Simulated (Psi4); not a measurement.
# C4H6 (methylenecyclopropane) at DSD-PBEP86/def2-SVP (density fitting for correlation)

What is the energy change on altering one bond length of C4H6 (methylenecyclopropane) at DSD-PBEP86/def2-SVP (density fitting for correlation)? 

The calculation is run with Psi4 1.11.

1 further run of the same task is left out (set aside as unsound or not needed).

### Step 1. The structure to begin with

C4H6: 10 atoms, total charge 0, spin state singlet. SMILES: `C=C1CC1`. The coordinates come from a PBE0-D4/def2-TZVP relaxation.

Bond lengths: C1–C2 1.314 Å, C2–C3 1.458 Å, C2–C4 1.458 Å, C3–C4 1.528 Å, C1–H5 1.085 Å, C1–H6 1.085 Å, C3–H7 1.085 Å, C3–H8 1.085 Å, C4–H9 1.085 Å, C4–H10 1.085 Å. Some angles: C1–C2–C3 148.4°, C1–C2–C4 148.4°, C3–C2–C4 63.2°, C2–C3–C4 58.4°, C2–C4–C3 58.4°, C2–C1–H5 121.2°, C2–C1–H6 121.2°, C2–C3–H7 118.7°, C2–C3–H8 118.7°, C4–C3–H7 117.7°.

### Step 2. A single-point energy at DSD-PBEP86/def2-SVP (density fitting for correlation)

Contents of c4h6.xyz:

```xyz
10
C4H6
C     -1.246550     0.749310    -0.827290
C     -0.267200     0.160900    -0.177320
C      0.559730    -1.024530     0.014480
C      0.756050     0.233700     0.858730
H     -1.784520     0.237140    -1.617880
H     -1.546990     1.765000    -0.593050
H      0.122140    -1.892780     0.496620
H      1.316520    -1.257730    -0.727620
H      1.642590     0.831980     0.674530
H      0.448240     0.197000     1.898790
```

Contents of run_ase.py:

```python
import numpy as np
from ase.calculators.psi4 import Psi4
from ase.io import read

atoms = read('c4h6.xyz')
calc = Psi4(atoms=atoms, method='dsd-pbep86', basis='def2-SVP', memory='2200MB', num_threads=1, charge=0, multiplicity=1, label='c4h6')
calc.psi4.set_options({'puream': True, 'e_convergence': 1e-09, 'd_convergence': 1e-08, 'scf_type': 'pk', 'dft_radial_points': 99, 'dft_spherical_points': 590, 'num_frozen_docc': 4})
atoms.calc = calc

print(f'energy: {atoms.get_potential_energy():.6f} eV')
```

Started as:

```console
$ python run_ase.py
```

c4h6.dat:

```text
[...]
  Running in c1 symmetry.
[...]
  Nuclear repulsion =  109.841328026257159
[...]
  Multiplicity = 1
[...]
  Nalpha       = 15
  Nbeta        = 15
[...]
    Number of basis functions: 86
[...]
   @RKS iter   1:  -155.08201694764020   -2.80611e-01   5.13941e-03 DIIS/ADIIS
[...]
   @RKS iter  11:  -155.20362528343497    7.29671e-10   2.05944e-09 DIIS
[...]
    Orbital Energies [Eh]
    ---------------------
    Doubly Occupied:
       1A    -10.874958     2A    -10.869304     3A    -10.868944
       4A    -10.859307     5A     -1.054973     6A     -0.883823
       7A     -0.752784     8A     -0.661223     9A     -0.595246
      10A     -0.585109    11A     -0.544386    12A     -0.472738
      13A     -0.401668    14A     -0.383455    15A     -0.333849
[...]
  @RKS Final Energy:  -155.20362528343497
   => Energetics <=
    Nuclear Repulsion Energy =            109.8413280262571590
    One-Electron Energy =                -424.9277566329739670
    Two-Electron Energy =                 166.6994184007232320
    DFT Exchange-Correlation Energy =      -6.8166150774413694
    Empirical Dispersion Energy =           0.0000000000000000
    VV10 Nonlocal Energy =                  0.0000000000000000
    Total Energy =                       -155.2036252834349739
[...]
 Multipole Moments:
 ------------------------------------------------------------------------------------
     Multipole            Electronic (a.u.)      Nuclear  (a.u.)        Total (a.u.)
 ------------------------------------------------------------------------------------
 L = 1.  Multiply by 2.5417464519 to convert [e a0] to [Debye]
 Dipole X            :         -0.3031838            0.4120741            0.1088903
 Dipole Y            :          0.1829807           -0.2484925           -0.0655118
 Dipole Z            :         -0.2011463            0.2734950            0.0723487
 Magnitude           :                                                    0.1462300
[...]
```

The script printed:

```text
energy: -4231.107901 eV
```

It took 24 s on 1 thread of Intel Xeon Platinum 8259CL at 2.50GHz (Skylake/Cascade Lake), shared host; peak memory 0.96 GiB.

### Step 3. The distorted shape

Contents of input.inp:

```
memory 2200 mb

molecule geom {
  0 1
  C     -1.115291     1.009748    -0.971912
  C     -0.135941     0.421338    -0.321942
  C      0.690989    -0.764092    -0.130142
  C      0.887309     0.494138     0.714108
  H     -1.653261     0.497578    -1.762502
  H     -1.415731     2.025438    -0.737672
  H      0.122140    -1.892780     0.496620
  H      1.447779    -0.997292    -0.872242
  H      1.773849     1.092418     0.529908
  H      0.579499     0.457438     1.754168
  units angstrom
  symmetry c1
}

set basis def2-SVP
set reference rks
set puream true
set e_convergence 1e-09
set d_convergence 1e-08
set scf_type pk
set dft_radial_points 99
set dft_spherical_points 590
set num_frozen_docc 4

E, wfn = energy("dsd-pbep86", return_wfn=True)
```

Started as:

```console
$ psi4 input.inp input.out -n 1
```

input.out:

```text
[...]
  Running in c1 symmetry.
[...]
  Nuclear repulsion =  108.714692115461602
[...]
  Multiplicity = 1
[...]
  Nalpha       = 15
  Nbeta        = 15
[...]
    Number of basis functions: 86
[...]
   @RKS iter   1:  -155.02969870956267   -3.73673e-01   5.25957e-03 DIIS/ADIIS
[...]
   @RKS iter  11:  -155.16355590894568   -1.62288e-11   9.21226e-09 DIIS
[...]
    Orbital Energies [Eh]
    ---------------------
    Doubly Occupied:
       1A    -10.897710     2A    -10.877792     3A    -10.872300
       4A    -10.862389     5A     -1.055508     6A     -0.885506
       7A     -0.740410     8A     -0.655098     9A     -0.590851
      10A     -0.571889    11A     -0.544701    12A     -0.445908
      13A     -0.403013    14A     -0.382292    15A     -0.333433
[...]
  @RKS Final Energy:  -155.16355590894568
   => Energetics <=
    Nuclear Repulsion Energy =            108.7146921154616024
    One-Electron Energy =                -422.6590876129122876
    Two-Electron Energy =                 165.5703393157848495
    DFT Exchange-Correlation Energy =      -6.7894997272798712
    Empirical Dispersion Energy =           0.0000000000000000
    VV10 Nonlocal Energy =                  0.0000000000000000
    Total Energy =                       -155.1635559089456819
[...]
 Multipole Moments:
 ------------------------------------------------------------------------------------
     Multipole            Electronic (a.u.)      Nuclear  (a.u.)        Total (a.u.)
 ------------------------------------------------------------------------------------
 L = 1.  Multiply by 2.5417464519 to convert [e a0] to [Debye]
 Dipole X            :         -0.1906553            0.3027902            0.1121349
 Dipole Y            :          0.5096072           -0.4653286            0.0442786
 Dipole Z            :         -0.3538050            0.3939047            0.0400997
 Magnitude           :                                                    0.1270544
[...]
```

Wall time 24 s (1 thread of Intel Xeon Platinum 8259CL at 2.50GHz (Skylake/Cascade Lake), shared host); peak memory 0.94 GiB.

### Step 4. Summary of results

At DSD-PBEP86/def2-SVP (density fitting for correlation), 4 core orbitals frozen:

| quantity | value |
| --- | --- |
| first shape: total energy | -155.49035 Eh |
| first shape: HOMO energy (SCF part's orbitals) | -9.08 eV |
| first shape: LUMO energy (SCF part's orbitals) | 2.68 eV |
| first shape: HOMO–LUMO gap (SCF part's orbitals) | 11.76 eV |
| distorted shape: total energy | -155.45324 Eh |
| distorted shape: HOMO energy (SCF part's orbitals) | -9.07 eV |
| distorted shape: LUMO energy (SCF part's orbitals) | 2.11 eV |
| distorted shape: HOMO–LUMO gap (SCF part's orbitals) | 11.19 eV |
| energy change with the C3–H7 bond stretched from 1.085 to 1.411 Å | 1.010 eV |

What this shows: With the C3–H7 bond stretched from 1.085 to 1.411 Å the energy rises by 1.01 eV (97 kJ/mol). The first shape isn't relaxed at this level, so the change isn't measured from a minimum.
